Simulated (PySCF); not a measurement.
A side-by-side comparison of computed properties.

First species: C4H7N.
SMILES: `CC1=N[C@H]1C`

Second species: C₃H₆N₂.
SMILES: `CN(C)C#N`

Levels: PBE0/def2-SVPD for dipole moment, HOMO energy, LUMO energy, HOMO–LUMO gap, static isotropic polarisability and electronic spatial extent ⟨r²⟩ about the centre of nuclear charge; TDDFT PBE0/def2-SVPD for lowest singlet excitation; TDA PBE0/def2-SVPD for lowest triplet excitation (Tamm–Dancoff); ΔSCF PBE0/def2-SVPD for vertical ionisation energy; PBE0-D3(BJ)/def2-SVP for rotational constant A and rotational constant C. Geometries: PBE0-D3(BJ)/def2-SVP. All species are isolated and taken at one optimised geometry, non-relativistic unless stated. Electronic properties by PySCF.

Values for the first species:

| Item | Value |
| --- | --- |
| Dipole moment | 2.70 D |
| HOMO energy | -7.34 eV |
| LUMO energy | -0.08 eV |
| HOMO–LUMO gap | 7.26 eV |
| Lowest singlet excitation | 5.28 eV |
| Lowest triplet excitation (Tamm–Dancoff) | 4.55 eV |
| Static isotropic polarisability | 54.1 au |
| Vertical ionisation energy | 9.50 eV |
| Electronic spatial extent ⟨r²⟩ about the centre of nuclear charge | 456 bohr² |
| Rotational constant A | 11.425 GHz |
| Rotational constant C | 3.091 GHz |

**Question.** Estimate the same properties for the second species, and the change in each.

**Answer.** 
```json
{"property": "dipole moment", "first": "2.70 D", "second": "4.97 D", "second less first": "+2.27 D"}
{"property": "HOMO energy", "first": "-7.34 eV", "second": "-7.07 eV", "second less first": "+0.27 eV"}
{"property": "LUMO energy", "first": "-0.08 eV", "second": "0.29 eV", "second less first": "+0.37 eV"}
{"property": "HOMO–LUMO gap", "first": "7.26 eV", "second": "7.36 eV", "second less first": "+0.10 eV"}
{"property": "lowest singlet excitation", "first": "5.28 eV", "second": "5.96 eV", "second less first": "+0.68 eV"}
{"property": "lowest triplet excitation (Tamm–Dancoff)", "first": "4.55 eV", "second": "5.56 eV", "second less first": "+1.01 eV"}
{"property": "static isotropic polarisability", "first": "54.1 au", "second": "50.7 au", "second less first": "-3.4 au"}
{"property": "vertical ionisation energy", "first": "9.50 eV", "second": "9.20 eV", "second less first": "-0.30 eV"}
{"property": "electronic spatial extent ⟨r²⟩ about the centre of nuclear charge", "first": "456 bohr²", "second": "435 bohr²", "second less first": "-21 bohr²"}
{"property": "rotational constant A", "first": "11.425 GHz", "second": "8.978 GHz", "second less first": "-2.447 GHz"}
{"property": "rotational constant C", "first": "3.091 GHz", "second": "2.997 GHz", "second less first": "-0.094 GHz"}
```

On the first: The principal polarisabilities are 45.3, 50.7 and 66.2 au; their mean is the isotropic value.

On the second: No computed singlet falls in the visible range (750 to 380 nm, 1.65 to 3.26 eV); S1 lies 2.70 eV above its blue end. The dipole matches unit charges of opposite sign 1.04 Å apart (1 e·Å = 4.8032 D).

Wall time of the runs with 11 to 12 atoms in the input: PBE0-D3(BJ)/def2-SVP geometry optimisation (2 runs), 13 to 31 s each; TDDFT PBE0/def2-SVPD (2 runs), 27 to 36 s each. They ran on one thread of Arm Neoverse V2 (where recorded). This isn't a like-for-like benchmark. Some hosts were shared with other jobs, which can slow a run.
